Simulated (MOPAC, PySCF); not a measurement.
Molecule: C₂H₄N, charge 0, multiplicity 2. SMILES: C1C[N]1
Coordinates optimised at B3LYP-D3(BJ)/def2-TZVP (unnamed code):
```
C
H 1 1.0860
H 1 1.0860 2 114.31
N 1 1.4549 2 115.67 3 -138.13
C 4 1.4549 1 60.86 2 -111.23
H 5 1.0860 4 115.67 1 -111.23
H 5 1.0860 6 114.31 4 138.13
```
Charge 0, spin multiplicity 2.

Unscaled harmonic wavenumbers (cm⁻¹) in rising order, each level at the stationary point that it reaches from this structure (no distance between atoms moves by over 0.3 Å); the order of modes can differ between levels, and a negative number is imaginary. B3LYP-D3(BJ)/def2-TZVP (PySCF, at the structure above): 678, 816, 865, 878, 1032, 1077, 1107, 1169, 1250, 1457, 1475, 3088, 3088, 3152, 3168.

PM6 (MOPAC): 732, 823, 927, 936, 995, 1039, 1084, 1112, 1282, 1290, 1518, 2681, 2702, 2760, 2761. Zero-point energy 32.4 against 34.7 kcal/mol; where all levels lie over 400 cm⁻¹, the wavenumbers are on average 0.968 times those of B3LYP-D3(BJ)/def2-TZVP.

PM7 (MOPAC): 747, 845, 929, 971, 1009, 1070, 1115, 1158, 1331, 1334, 1522, 2673, 2695, 2759, 2762. Zero-point energy 32.8 against 34.7 kcal/mol; where all levels lie over 400 cm⁻¹, the wavenumbers are on average 0.986 times those of B3LYP-D3(BJ)/def2-TZVP.
